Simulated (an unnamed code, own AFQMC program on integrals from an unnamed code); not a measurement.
Two steps: the unnamed code writes the Fock matrix and Cholesky factors of the valence space, and afqmc projects on them the lowest state that overlaps trial and start.

```yaml
crystal:
  periodic: [false, false, false]
  atoms:
    - {symbol: C, position_ang: [-1.948040, 0.378915, -0.396308]}
    - {symbol: S, position_ang: [-0.444900, 0.967905, -1.250610]}
    - {symbol: Ti, position_ang: [1.102655, 0.133769, 0.187527]}
    - {symbol: O, position_ang: [0.712555, -1.556198, 0.470432]}
    - {symbol: O, position_ang: [2.656796, 0.370660, -0.591459]}
    - {symbol: Cl, position_ang: [0.937889, 1.194426, 2.123696]}
    - {symbol: H, position_ang: [-2.002607, 0.784086, 0.624246]}
    - {symbol: H, position_ang: [-1.971113, -0.719474, -0.362855]}
    - {symbol: H, position_ang: [-2.815471, 0.739588, -0.966530]}
    - {symbol: H, position_ang: [0.492364, -2.177719, 1.169826]}
    - {symbol: H, position_ang: [3.345272, -0.172959, -0.987266]}
basis:
  gaussian: {orbitals: def2-SVP}
total_charge: 1
magnetization: {spin_polarized: true, initial_magnetization: 1}
correlation: {method: ccsd_t, electrons: outside_noble_gas, hamiltonian_folder: ham}
```

```sh
$ dft run in.yaml --threads 1 --pin off --events-out ev --progress --plain --max-ram 15360MiB --backend cuda --devices 0, --max-vram 18GiB
```

Options of the walk:

```
--method phaseless --trial cisd --walkers 500 --populations 10 --least-time 60 --time-step 0.005 --steps-per-block 50 --equilibration-blocks 40 --max-blocks 4000 --target-error 0.00036 --factor-cut 1e-05 --start spin_pure --seed 3989 --release-times 0.24,0.48,0.8,1.2 --release-step 0.04 --release-every 5 --taylor-order 6
```

Times are imaginary, in 1/Eh. The walk had a cap of 325 s. With eight or more populations the least sampling time is a fifth of least-time, and the error comes from their spread.

afqmc prints:

```
orbitals 112  electrons 19 18  factors 982 of 1332
reference energy -1895.29751296 Eh
CCSD correlation -0.94834931 Eh in 21 cycles, weight of the determinant in the CISD state 0.7045
energy of the start -1896.244614 Eh
 block  time / (1/Eh)  mean weight  energy / Eh
     1     0.250  0.9989  -1896.196698
     2     0.500  1.0015  -1896.222720
     3     0.750  1.0003  -1896.244657
     4     1.000  1.0001  -1896.255711
     5     1.250  0.9997  -1896.266676
     8     2.000  0.9990  -1896.281285
    11     2.750  1.0019  -1896.299077
    26     6.500  1.0022  -1896.307701
    41    10.250  1.0007  -1896.302694
    56    14.000  0.9999  -1896.291258
    71    17.750  1.0044  -1896.321866
    86    21.500  0.9990  -1896.314102
   101    25.250  1.0002  -1896.312061
   116    29.000  1.0019  -1896.304458
   126    31.500  1.0001  -1896.274613
   131    32.750  0.9995  -1896.281711
   146    36.500  0.9988  -1896.296045
   161    40.250  1.0006  -1896.280684
   176    44.000  1.0007  -1896.297248
   191    47.750  0.9995  -1896.292337
   206    51.500  1.0005  -1896.291532
   221    55.250  1.0001  -1896.284786
   226    56.500  1.0013  -1896.298118
error from the spread of 10 populations
released: time / (1/Eh)  energy / Eh  error  mean overlap
  0.24  -1896.297157  0.001246  0.9957
  0.48  -1896.298193  0.002710  0.9984
  0.80  -1896.301844  0.004015  0.9834
  1.20  -1896.295436  0.004928  0.9666
energy -1896.298322 +/- 0.001494 Eh
(rows thinned)
```

The time cap ended the run before it passed its tests.

Against this walk (error 40.7 meV) on the same determinant: CCSD(T) 141.5 meV higher. The error is statistical and leaves out the bias of the constraint. None of these is a sure reference here. The released energies get too noisy after the second time (errors over twice the walk's own, or jumping) (meV from the phaseless value at times in 1/Eh: 32 ± 34 at 0.24, 4 ± 74 at 0.48, -96 ± 109 at 0.80, 79 ± 134 at 1.20), so they give no level.

Cautions: constraint bias not in the error; error above the target (40.7 against 9.8 meV); no relativity below Rb; outer-core shells of the metal frozen; higher spins were not checked.

The walk took 5.4 min on 1 × NVIDIA H100 80GB HBM3 with 2 threads of AMD EPYC 7R13 Processor (Zen 3) (shared host) (the card was shared). The log's last line is the phaseless energy.
